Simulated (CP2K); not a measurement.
# AlPH6 (SMILES [AlH3-][PH3+]) at AM1

What is the vertical ionisation energy of AlPH6 at AM1? 

The results are computed with CP2K 2026.2.

2 further runs of the same task are left out: 2 set aside as unsound or not needed.

### Step 1. Starting point

The species is AlPH6 (8 atoms), meant as a singlet with charge 0. SMILES: `[AlH3-][PH3+]`. The shape comes from GFN2-xTB, which is rough for such elements, and wasn't checked as a minimum.

Bond lengths: Al1–P2 2.531 Å, Al1–H3 1.568 Å, Al1–H4 1.569 Å, Al1–H5 1.568 Å, P2–H6 1.382 Å, P2–H7 1.383 Å, P2–H8 1.382 Å. Some angles: Al1–P2–H6 121.6°, Al1–P2–H7 122.7°, Al1–P2–H8 121.7°, P2–Al1–H3 96.2°, P2–Al1–H4 95.8°, P2–Al1–H5 95.7°, H6–P2–H7 94.4°, H6–P2–H8 94.6°, H7–P2–H8 94.6°, H3–Al1–H4 119.1°.

### Step 2. Energy and forces at AM1

molecule.xyz reads:

```xyz
8

Al    -0.494910     0.176720    -1.383090
P      0.354350    -0.131300     0.980840
H      0.479950    -0.854750    -2.049390
H     -1.971260    -0.256910    -1.077990
H     -0.159530     1.706380    -1.471330
H      0.878810     0.923450     1.704510
H      1.384890    -0.998040     1.296750
H     -0.472280    -0.565540     1.999720
```

molecule.inp reads:

```
&GLOBAL
   PROJECT molecule
   RUN_TYPE ENERGY_FORCE
   PRINT_LEVEL MEDIUM
&END

&FORCE_EVAL
   METHOD Quickstep
   &DFT
      CHARGE 0
      MULTIPLICITY 1
      &QS
         METHOD AM1
         EPS_DEFAULT 1.0E-10
         &SE
            &COULOMB
               CUTOFF [angstrom] 50
               RC_RANGE [angstrom] 0
            &END
            &EXCHANGE
               CUTOFF [angstrom] 50
               RC_RANGE [angstrom] 0
            &END
         &END
      &END
      &POISSON
         PERIODIC NONE
         POISSON_SOLVER ANALYTIC
      &END
      &SCF
         SCF_GUESS ATOMIC
         EPS_SCF 1.0E-06
         MAX_SCF 150
         &DIAGONALIZATION
            ALGORITHM STANDARD
         &END
         &MIXING
            METHOD DIRECT_P_MIXING
            ALPHA 0.4
         &END
      &END
      &PRINT
         &MOMENTS
            PERIODIC F
            REFERENCE COM
            MAX_MOMENT 1
         &END
         &MO ON
            ENERGIES T
            OCCUPATION_NUMBERS T
            NDIGITS 6
            &EACH
               QS_SCF 0
            &END
            ADD_LAST NUMERIC
         &END
         &HIRSHFELD OFF
         &END
      &END
   &END
   &SUBSYS
      &CELL
         ABC [angstrom] 19.4 18.7 20
         PERIODIC NONE
      &END
      &TOPOLOGY
         COORD_FILE_NAME molecule.xyz
         COORD_FILE_FORMAT XYZ
         &CENTER_COORDINATES
         &END
      &END
   &END
   &PRINT
      &FORCES ON
      &END
   &END
&END
```

Launch:

```sh
$ OMP_NUM_THREADS=1 cp2k.psmp -i molecule.inp -o molecule.out
```

The log of the run:

```text
CP2K| version string:                                       CP2K version 2026.2
[...]
 GLOBAL| Method name                                                        CP2K
[...]
 GLOBAL| Run type                                                   ENERGY_FORCE
[...]
                             - Atoms:                                          8
[...]
                             - Spherical basis functions:                     14
[...]
 Number of electrons:                                                         14
[...]
     1 P_Mix/Diag. 0.40E+00    0.0     0.75564426        -6.7652902340 -6.77E+00
[...]
    20 DIIS/Diag.  0.21E-06    0.0     0.00000071        -9.4989372480 -1.17E-12
  *** SCF run converged in    20 steps ***
  Core-core repulsion energy [eV]:                            429.05716444449337
  Core Hamiltonian energy [eV]:                              -351.47712574227899
  Two-electron integral energy [eV]:                         -672.11853277545106
  Electronic energy [eV]:                                    -687.53639213000451
  Total energy [eV]:                                         -258.47922768551115
  Atomic reference energy [eV]:                               259.51638825105124
  Heat of formation [kcal/mol]:                                23.91749272597513
[...]
 SE_DIPOLE| Moment [Debye]         -1.54249444       0.55212303      -4.31557238
 SE_DIPOLE| Derivative [a.u.]       0.00000000       0.00000000       0.00000000
 ENERGY| Total FORCE_EVAL ( QS ) energy [hartree]             -9.498937248031313
 FORCES| Atomic forces [hartree/bohr]
 FORCES|   Atom     x               y               z               |f|
 FORCES|      1 -4.73757905E-04  3.22061497E-04 -6.64996269E-04   8.77718747E-04
 FORCES|      2  7.08840731E-03 -2.18361696E-03  1.90544901E-02   2.04471830E-02
 FORCES|      3 -1.95674973E-02  2.03556660E-02  1.18157565E-02   3.06080413E-02
 FORCES|      4  2.86869360E-02  8.61897982E-03 -7.20600538E-03   3.08083369E-02
 FORCES|      5 -6.96435777E-03 -2.99622003E-02  5.53475441E-04   3.07659237E-02
 FORCES|      6 -4.02100628E-03 -3.38324471E-03 -7.96064251E-03   9.53869307E-03
 FORCES|      7 -6.08625063E-03  3.95885425E-03 -6.61015932E-03   9.81881765E-03
 FORCES|      8  1.33752659E-03  2.27350032E-03 -8.98191858E-03   9.36123082E-03
 FORCES| Sum     2.42861287E-17 -9.71445147E-17 -4.16333634E-17
 FORCES| Total atomic force                                       1.08444501E-16
[...]
```

Run time: 1.1 s. Hardware: 1 thread of Intel Xeon Platinum 8488C (Sapphire Rapids), shared host; peak memory 0.18 GiB.

### Step 3. The doublet cation

molecule.xyz is that of step 2.

qs.inp reads:

```
&FORCE_EVAL
   METHOD Quickstep
   &DFT
      CHARGE 1
      MULTIPLICITY 2
      UKS T
      ! Quickstep
      &QS
         METHOD AM1
         EPS_DEFAULT 1.0E-10
         &SE
            &COULOMB
               CUTOFF [angstrom] 50
               RC_RANGE [angstrom] 0
            &END COULOMB
            &EXCHANGE
               CUTOFF [angstrom] 50
               RC_RANGE [angstrom] 0
            &END EXCHANGE
         &END SE
      &END QS
      ! no periodic images
      &POISSON
         PERIODIC NONE
         POISSON_SOLVER ANALYTIC
      &END POISSON
      &SCF
         SCF_GUESS ATOMIC
         EPS_SCF 1.0E-06
         MAX_SCF 100
         ADDED_MOS 8
         &DIAGONALIZATION
            ALGORITHM STANDARD
         &END DIAGONALIZATION
         &MIXING
            METHOD DIRECT_P_MIXING
            ALPHA 0.4
         &END MIXING
      &END SCF
      &PRINT
         &MOMENTS
            PERIODIC F
            REFERENCE COM
            MAX_MOMENT 1
         &END MOMENTS
         &MO ON
            ENERGIES T
            OCCUPATION_NUMBERS T
            NDIGITS 6
            &EACH
               QS_SCF 0
            &END EACH
            ADD_LAST NUMERIC
         &END MO
         &HIRSHFELD OFF
         &END HIRSHFELD
      &END PRINT
   &END DFT
   &SUBSYS
      ! box in angstrom
      &CELL
         ABC 19.4 18.7 20
         PERIODIC NONE
      &END CELL
      &TOPOLOGY
         COORD_FILE_NAME molecule.xyz
         COORD_FILE_FORMAT XYZ
         &CENTER_COORDINATES
         &END CENTER_COORDINATES
      &END TOPOLOGY
   &END SUBSYS
   &PRINT
      &FORCES ON
      &END FORCES
   &END PRINT
&END FORCE_EVAL

&GLOBAL
   PROJECT_NAME qs
   RUN_TYPE ENERGY_FORCE
   PRINT_LEVEL MEDIUM
&END GLOBAL
```

Launch:

```sh
$ OMP_NUM_THREADS=1 cp2k.psmp qs.inp > qs.out
```

The log of the run:

```text
CP2K| version string:                                       CP2K version 2026.2
[...]
 GLOBAL| Method name                                                        CP2K
[...]
 GLOBAL| Run type                                                   ENERGY_FORCE
[...]
 *** WARNING in qs_environment.F:2210 :: More added MOs requested than     ***
 *** available. The full set of unoccupied MOs will be used. Use           ***
 *** 'ADDED_MOS -1' to always use all available MOs and to get rid of this ***
[...]
                             - Atoms:                                          8
[...]
                             - Spherical basis functions:                     14
[...]
 Number of electrons:                                                          7
[...]
     1 P_Mix/Diag. 0.40E+00    0.0     0.37415631        -6.4450631069 -6.45E+00
[...]
    50 DIIS/Diag.  0.17E-06    0.0     0.00000017        -9.1322876779  6.31E-12
  *** SCF run converged in    50 steps ***
  Core-core repulsion energy [eV]:                            429.05716444449337
  Core Hamiltonian energy [eV]:                              -343.02560756377011
  Two-electron integral energy [eV]:                         -669.06748474544213
  Electronic energy [eV]:                                    -677.55934993649112
  Total energy [eV]:                                         -248.50218549199775
  Atomic reference energy [eV]:                               259.51638825105124
  Heat of formation [kcal/mol]:                               253.99356967925050
[...]
 SE_DIPOLE| Moment [Debye]          1.23959651      -1.02028302       0.09159815
 SE_DIPOLE| Derivative [a.u.]       0.00000000       0.00000000       0.00000000
 ENERGY| Total FORCE_EVAL ( QS ) energy [hartree]             -9.132287677906044
 FORCES| Atomic forces [hartree/bohr]
 FORCES|   Atom     x               y               z               |f|
 FORCES|      1  4.24156216E-02 -3.62609339E-02 -5.38257549E-03   5.60616839E-02
 FORCES|      2  3.09834711E-03 -4.19044241E-04  1.06611982E-02   1.11101980E-02
 FORCES|      3 -2.11038479E-02  2.07286060E-02  1.13073980E-02   3.16686715E-02
 FORCES|      4 -3.89158875E-04  1.68577533E-02 -1.92197998E-03   1.69714259E-02
 FORCES|      5 -1.79368009E-02 -2.73436775E-03  1.99989949E-03   1.82539089E-02
 FORCES|      6 -1.75494379E-03  2.38266810E-03 -5.15838182E-03   5.94691836E-03
 FORCES|      7 -8.93554950E-04 -7.92863024E-04 -6.90539806E-03   7.00796651E-03
 FORCES|      8 -3.43566230E-03  2.38181530E-04 -4.60016036E-03   5.74647554E-03
 FORCES| Sum     7.97972799E-17  2.08166817E-17 -4.16333634E-17
 FORCES| Total atomic force                                       9.23811510E-17
[...]
```

It took 1.1 s on 1 thread of Intel Xeon Platinum 8488C (Sapphire Rapids), shared host; peak memory 0.19 GiB.

### Step 4. Outcome

At AM1:

| quantity | value |
| --- | --- |
| singlet AlPH6: total energy | -9.49894 Eh |
| singlet AlPH6: dipole moment | 4.62 D |
| singlet AlPH6: HOMO energy | -10.40 eV |
| singlet AlPH6: heat of formation at this unrelaxed shape | 23.9 kcal/mol |
| singlet AlPH6: largest force on an atom | 1.584 eV/Å |
| doublet cation: total energy | -9.13229 Eh |
| doublet cation: HOMO energy (highest over α and β) | -15.53 eV |
| doublet cation: LUMO energy (lowest over α and β) | -9.56 eV |
| doublet cation: heat of formation at this unrelaxed shape | 254.0 kcal/mol |
| doublet cation: largest force on an atom | 2.883 eV/Å |
| vertical ionisation energy (to the doublet cation) | 9.977 eV |

In words: Removing an electron at fixed nuclei costs 9.98 eV (230 kcal/mol). The largest force (singlet AlPH6) is 1.58 eV/Å: the shape isn't a stationary point for this species at this level.
